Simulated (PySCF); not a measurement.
Predicted microwave data (PySCF, PBE0-D3(BJ)/def2-SVP geometry optimisation, gas phase) for one isomer of C3H3NO:

* Rotational constants: A = 29047, B = 2537, C = 2388 MHz
* Dipole components: |μa| = 1.13 D, |μb| = 1.26 D, |μc| = 0.73 D
* Inertial defect: -4.92 u·Å²
* κ: -0.99

Task: Which structure is it? (One computed conformer of each.)
A. `N#C[C@H]1CO1`
B. `[O:1]=[CH:2][C:3]1=[N:4][CH2:5]1` with O1–C2–C3–N4 179°
C. acetyl cyanide, `CC(C#N)=O`
D. `[N:1]#[C:2][CH2:3][CH:4]=[O:5]` with C2–C3–C4–O5 -161°

Result: D. It is N#CCC=O, a near-prolate asymmetric top, point group C1. The candidates at the same level (rigid rotor, commonest isotopes):

```json
{"SMILES": "CC(=O)C#N", "A (MHz)": "10254", "B (MHz)": "4154", "C (MHz)": "3012", "μa (D)": "2.34", "μb (D)": "2.43", "μc (D)": "0.00", "Δ (u·Å²)": "-3.16", "point group": "Cs", "rotor": "asymmetric top"}
{"SMILES": "N#C[C@H]1CO1", "A (MHz)": "18965", "B (MHz)": "3516", "C (MHz)": "3369", "μa (D)": "2.94", "μb (D)": "1.61", "μc (D)": "1.51", "Δ (u·Å²)": "-20.36", "point group": "C1", "rotor": "near-prolate asymmetric top"}
{"SMILES": "O=CC1=NC1", "A (MHz)": "18631", "B (MHz)": "3543", "C (MHz)": "3039", "μa (D)": "0.52", "μb (D)": "0.05", "μc (D)": "0.00", "Δ (u·Å²)": "-3.47", "point group": "Cs", "rotor": "near-prolate asymmetric top"}
{"SMILES": "N#CCC=O", "A (MHz)": "29047", "B (MHz)": "2537", "C (MHz)": "2388", "μa (D)": "1.13", "μb (D)": "1.26", "μc (D)": "0.73", "Δ (u·Å²)": "-4.92", "point group": "C1", "rotor": "near-prolate asymmetric top"}
```

`CC(=O)C#N` has A 65 % too low; `O=CC1=NC1` has B 40 % too high; `N#C[C@H]1CO1` has C 41 % too high. No structure here is proved a minimum.

Timing: 4 timed runs behind this (PBE0-D3(BJ)/def2-SVP geometry optimisation; inputs of 8 atoms) took 8.1 to 29 s of wall time each, on one thread of various AMD EPYC and Arm Neoverse processors (where recorded). Some hosts were shared with other jobs, which can slow a run.
